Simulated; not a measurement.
Input file for the program: FCI/6-31G on H2O (SMILES O), a point of a bond scan (R = 1.300 Å).

Input:
```yaml
crystal:
  periodic: [false, false, false]
  atoms:
    - {symbol: O, position_ang: [-0.00055017, 0.11688585, 0.00000000]}
    - {symbol: H, position_ang: [-1.02959612, -0.67695474, 0.00000000]}
    - {symbol: H, position_ang: [1.03592305, -0.66723258, 0.00000000]}
basis:
  gaussian:
    orbitals: 6-31G
magnetization: {spin_polarized: false}
correlation: {method: fci, electrons: outside_noble_gas}
```

Program output:

```
WARN dft: RAYON_NUM_THREADS=2 ignored (pool sized by the plan → 2); use --threads N
Functional definition: HF
integrals: 0.00 GiB planned
220 factors; integrals over basis functions are off by at most 2.5e-8 eV
mean field: 0.04 GiB planned
mean field evaluation 1: about -2061.9749 eV, gradient 3.1e1 eV
mean field evaluation 2: about -2061.9748 eV, gradient 3.1e1 eV
mean field evaluation 4: about -2064.3145 eV, gradient 2.4e0 eV
mean field evaluation 8: about -2064.3370 eV, gradient 2.2e-6 eV
mean field -2064.33695610 eV, -75.8629838788 hartree, gradient 6.5e-6 eV, S^2 0.000000; 0 other end points of the search recorded, 0 dependent functions left out; unrestricted orbitals would lower it
mean field evaluation 16: about -2064.3206 eV, gradient 2.9e-1 eV
1 core orbitals not correlated
reference -2064.33695610 eV, -75.8629838788 hartree; 4, 4 occupied and 8, 8 virtual orbitals, 220 factors
configuration interaction: 0.07 GiB planned
state -2069.10280855 eV, -76.0381257259 hartree
Total energy: -2069.10280855 eV, -76.0381257259 hartree
```

The calculation finished and met its thresholds.

Cost: around 1.1 core-seconds (rough).
